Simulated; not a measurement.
System: C2H6FSi, net charge 0, doublet state. It need not be the lowest isomer of its formula. 
Structure (B3LYP-D3(BJ)/def2-TZVP minimum search):
```xyz
10

Si    -0.0338     0.0128    -0.3497
C      1.4818    -0.9661    -0.0131
C     -1.4939    -0.5981     0.6290
F      0.2623     1.5495     0.0404
H     -0.3515     0.0176    -1.7993
H      2.4785    -0.5430    -0.0731
H      1.4548    -2.0243     0.2244
H     -2.3810     0.0025     0.4196
H     -1.7188    -1.6345     0.3643
H     -1.2961    -0.5574     1.7016
```
Charge 0, spin multiplicity 2.


Quantity: enthalpy of formation at 298 K (from the atomisation energy, B3LYP-D3(BJ)/def2-TZVP harmonic zero-point and thermal terms from the program, and the atoms' enthalpies of formation in the G2/97 table, which holds older values for B and Si; no spin-orbit terms, and no core term in the frozen-core levels), in kcal/mol. Correlated levels leave the core frozen unless marked. UHF or UKS for open shells. No spin-orbit coupling. No relativistic terms. The coupled-cluster limit lacks core correlation, which all-electron functionals hold. CBS marks a two-point X^-3 extrapolation of the correlation energy; Hartree-Fock from the larger set. The bracket is a focal-point correction in the basis named.

| level | program | enthalpy of formation at 298 K (kcal/mol) | minus last row |
|---|---|---|---|
| HF/6-31G | unnamed code | 202.7 | 273.9 |
| HF/aug-cc-pV(T+d)Z | unnamed code | 132.3 | 203.5 |
| HF/cc-pV(T+d)Z | unnamed code | 133.2 | 204.4 |
| r2SCAN-D3(BJ)/def2-TZVPD | unnamed code + dftd3 | -74.3 | -3.1 |
| BHLYP-D4/def2-TZVPD | unnamed code + dftd4 | -52.4 | 18.8 |
| B2PLYP-D4/def2-TZVPD | unnamed code + dftd4 | -61.0 | 10.2 |
| RI-MP2/CBS(cc-pV(T+d)Z,cc-pV(Q+d)Z)+[CCSD(T)-MP2]/cc-pV(T+d)Z | unnamed code | -71.2 | 0.0 |
